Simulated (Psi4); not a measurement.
# SiH2SO (SMILES O[Si]S) at MP2/pcseg-1 (density fitting, density fitting for correlation, sweep point 2)

Aim: the vertical singlet–triplet gap of SiH2SO at MP2/pcseg-1 (density fitting, density fitting for correlation, sweep point 2), from 2 runs. 

The results are computed with Psi4 1.11.

### 1 The system as given

SiH2SO has 5 atoms, charge 0, and is taken as a singlet. As SMILES, `O[Si]S`. The shape is that of a PBE0-D4/def2-TZVP optimisation. This is one conformer, not always the lowest.

Bond lengths: O1–Si2 1.646 Å, Si2–S3 2.176 Å, O1–H4 0.960 Å, S3–H5 1.346 Å. Angles: O1–Si2–S3 104.3°, Si2–O1–H4 123.1°, Si2–S3–H5 99.8°.

### 2 The energy at MP2/pcseg-1 (density fitting, density fitting for correlation, sweep point 2)

job.py reads:

```python
import psi4

psi4.set_memory(1600000000)
psi4.set_num_threads(1)
psi4.set_output_file('run.log', False)

mol = psi4.geometry("""
0 1
O     -2.25765580    -1.24514054    -0.61567277
Si    -1.80808996     1.79769646    -0.15023323
S      2.20663320     2.11384764     0.68086832
H     -0.92483197    -2.47195074    -0.50493482
H      2.87805289    -0.33353666     0.51154886
units au
symmetry c1
""")

psi4.set_options(dict(basis='pcseg-1', reference='rhf', puream=True, scf_type='df', num_frozen_docc=11))

E, wfn = psi4.energy("mp2", molecule=mol, return_wfn=True)
print(f'mp2 energy: {E:.10f} Eh')
```

The run is started by

```sh
$ python job.py
```

run.log, shortened:

```text
[...]
  Running in c1 symmetry.
[...]
  Nuclear repulsion =  133.931581840666354
[...]
  Multiplicity = 1
[...]
  Nalpha       = 20
  Nbeta        = 20
[...]
    Number of basis functions: 60
[...]
   @DF-RHF iter   1:  -762.34950366556893   -6.39910e-01   7.59329e-03 ADIIS/DIIS
[...]
   @DF-RHF iter  12:  -762.45078751170377   -2.16005e-12   4.99531e-09 DIIS
[...]
    Orbital Energies [Eh]
    ---------------------
    Doubly Occupied:
       1A    -91.923247     2A    -68.816041     3A    -20.574355
       4A     -8.947123     5A     -6.639735     6A     -6.638105
       7A     -6.636763     8A     -6.176257     9A     -4.287887
      10A     -4.286874    11A     -4.285670    12A     -1.378500
      13A     -0.975715    14A     -0.773008    15A     -0.625413
      16A     -0.582154    17A     -0.559118    18A     -0.471938
      19A     -0.397529    20A     -0.352268
[...]
  @DF-RHF Final Energy:  -762.45078751170377
   => Energetics <=
    Nuclear Repulsion Energy =            133.9315818406663539
    One-Electron Energy =               -1322.1093409691907254
    Two-Electron Energy =                 425.7269716168207196
    Total Energy =                       -762.4507875117037656
[...]
 Multipole Moments:
 ------------------------------------------------------------------------------------
     Multipole            Electronic (a.u.)      Nuclear  (a.u.)        Total (a.u.)
 ------------------------------------------------------------------------------------
 L = 1.  Multiply by 2.5417464519 to convert [e a0] to [Debye]
 Dipole X            :         -0.9066932            1.1587060            0.2520128
 Dipole Y            :          1.7861686           -2.5896571           -0.8034886
 Dipole Z            :          0.0419511           -0.0915995           -0.0496484
 Magnitude           :                                                    0.8435457
[...]
```

The script printed:

```text
mp2 energy: -762.8443446954 Eh
```

Run time: 1.3 s. Hardware: 1 thread of AMD EPYC 9R45 (Zen 5), shared host; peak memory 0.2 GiB.

### 3 The triplet, same level

calc.py reads:

```python
import psi4

psi4.set_memory('1600 MB')
psi4.set_num_threads(1)
psi4.set_output_file('psi4.out', False)

mol = psi4.geometry("""
0 3
O     -2.25765580    -1.24514054    -0.61567277
Si    -1.80808996     1.79769646    -0.15023323
S      2.20663320     2.11384764     0.68086832
H     -0.92483197    -2.47195074    -0.50493482
H      2.87805289    -0.33353666     0.51154886
units au
symmetry c1
""")

options = {'basis': 'pcseg-1', 'reference': 'uhf', 'puream': True, 'scf_type': 'df', 'num_frozen_docc': 11, 'maxiter': 150}
psi4.set_options(options)

E, wfn = psi4.energy('mp2', return_wfn=True)
print(f'mp2 energy: {E:.10f} Eh')
```

The run is started by

```sh
$ python calc.py
```

psi4.out, shortened:

```text
[...]
  Running in c1 symmetry.
[...]
  Nuclear repulsion =  133.931581840666354
[...]
  Multiplicity = 3
[...]
  Nalpha       = 21
  Nbeta        = 19
[...]
    Number of basis functions: 60
[...]
   @DF-UHF iter   1:  -762.25456785998290   -5.44974e-01   7.87920e-03 ADIIS/DIIS
[...]
   @DF-UHF iter  15:  -762.37235885593702   -2.61480e-12   7.61199e-09 DIIS
[...]
   @S^2 Observed:                2.005239788E+00
[...]
    Orbital Energies [Eh]
    ---------------------
    Alpha Occupied:
       1A    -91.927880     2A    -68.822266     3A    -20.551741
       4A     -8.949954     5A     -6.644028     6A     -6.641509
       7A     -6.640143     8A     -6.188312     9A     -4.308744
      10A     -4.303486    11A     -4.297945    12A     -1.364567
      13A     -0.981758    14A     -0.774680    15A     -0.635395
      16A     -0.576455    17A     -0.570897    18A     -0.498721
      19A     -0.424665    20A     -0.417791    21A     -0.265172
    Alpha Virtual:
      22A      0.090433    23A      0.124942    24A      0.125713
      25A      0.232462    26A      0.267265    27A      0.269647
[...]
  @DF-UHF Final Energy:  -762.37235885593702
   => Energetics <=
    Nuclear Repulsion Energy =            133.9315818406663539
    One-Electron Energy =               -1322.1017709590278173
    Two-Electron Energy =                 425.7978302624246112
    Total Energy =                       -762.3723588559369091
  UHF NO Occupations:
  HONO-2 :   19  A 1.9987205
  HONO-1 :   20  A 1.0000000
[...]
 Multipole Moments:
 ------------------------------------------------------------------------------------
     Multipole            Electronic (a.u.)      Nuclear  (a.u.)        Total (a.u.)
 ------------------------------------------------------------------------------------
 L = 1.  Multiply by 2.5417464519 to convert [e a0] to [Debye]
 Dipole X            :         -1.2373169            1.1587060           -0.0786109
 Dipole Y            :          2.3199945           -2.5896571           -0.2696626
 Dipole Z            :          0.0427540           -0.0915995           -0.0488455
 Magnitude           :                                                    0.2851026
[...]
```

On the terminal:

```text
mp2 energy: -762.7406247993 Eh
```

Run time: 1.3 s. Hardware: 1 thread of AMD EPYC 9R45 (Zen 5), shared host; peak memory 0.2 GiB.

### 4 Summary of results

At MP2/pcseg-1 (density fitting, density fitting for correlation, sweep point 2), 11 core orbitals frozen:

| quantity | value |
| --- | --- |
| singlet: total energy | -762.84434 Eh |
| singlet: HOMO energy (Hartree–Fock orbitals) | -9.59 eV |
| singlet: LUMO energy (Hartree–Fock orbitals) | 1.21 eV |
| singlet: HOMO–LUMO gap (Hartree–Fock orbitals) | 10.79 eV |
| singlet: correlation energy (11 core orbitals frozen) | -393.6 mEh |
| triplet: total energy | -762.74062 Eh |
| triplet: HOMO energy (Hartree–Fock orbitals) (highest over α and β) | -7.22 eV |
| triplet: LUMO energy (Hartree–Fock orbitals) (lowest over α and β) | -0.51 eV |
| triplet: correlation energy (11 core orbitals frozen) | -368.3 mEh |
| triplet: ⟨S²⟩ of the reference determinant | 2.005 |
| vertical energy of the triplet above the singlet | 2.822 eV |

At this shape the triplet lies 2.82 eV (272 kJ/mol) above the singlet.
